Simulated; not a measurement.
Input file:

```yaml
crystal:
  periodic: [false, false, false]
  atoms:
    - {symbol: Si, position_ang: [0.000000, 0.000000, 2.210203]}
    - {symbol: Al, position_ang: [0.000000, 0.000000, -0.143601]}
    - {symbol: H, position_ang: [0.000000, 0.000000, -2.066601]}
basis:
  gaussian: {orbitals: 6-31G, fitting: {mean_field: def2-universal-jkfit}}
correlation: {method: sc_nevpt2, electrons: all, active_space: {window: {electrons: 2, orbitals: 1}}}
```

```sh
$ dft run in.yaml --threads 1 --pin off --events-out ev --progress --plain --max-ram 2393MiB
```

Q: How does this run end?

A: Converged. The settings were drawn as a stress test.
```
274 factors; integrals over basis functions are off by at most 1.1e-1 eV
mean field evaluation 1: about -14455.0625 eV, gradient 6.7e0 eV
mean field evaluation 2: about -14455.4112 eV, gradient 1.9e0 eV
mean field evaluation 4: about -14455.4606 eV, gradient 3.3e-1 eV
mean field evaluation 8: about -14434.1104 eV, gradient 2.4e1 eV
mean field evaluation 16: about -14435.2270 eV, gradient 2.3e1 eV
mean field evaluation 32: about -14455.4635 eV, gradient 1.1e-1 eV
mean field -14455.46360620 eV, -531.2284892626 hartree, gradient 2.7e-7 eV, S^2 0.000000; 3 other end points of the search recorded, 0 dependent functions left out; unrestricted orbitals would lower it
reference -14455.46360620 eV, -531.2284892626 hartree; 14, 14 occupied and 14, 14 virtual orbitals, 274 factors
state -14455.46360620 eV, -531.2284892626 hartree
state -14455.46360620 eV, -531.2284892626 hartree; corrected -14457.64455940 eV, -531.3086378147 hartree
WARN: 1 active orbitals are nearly empty or full. The corrections depend on them more than the energy does, and are more stable in an active space without them
Total energy: -14457.64455940 eV, -531.3086378147 hartree
```

Time and hardware: the calculation behind this (3 atoms in its input) took 0.3 s of wall time on one thread of Arm Neoverse V2. The host was shared with other jobs. The program was a development build.
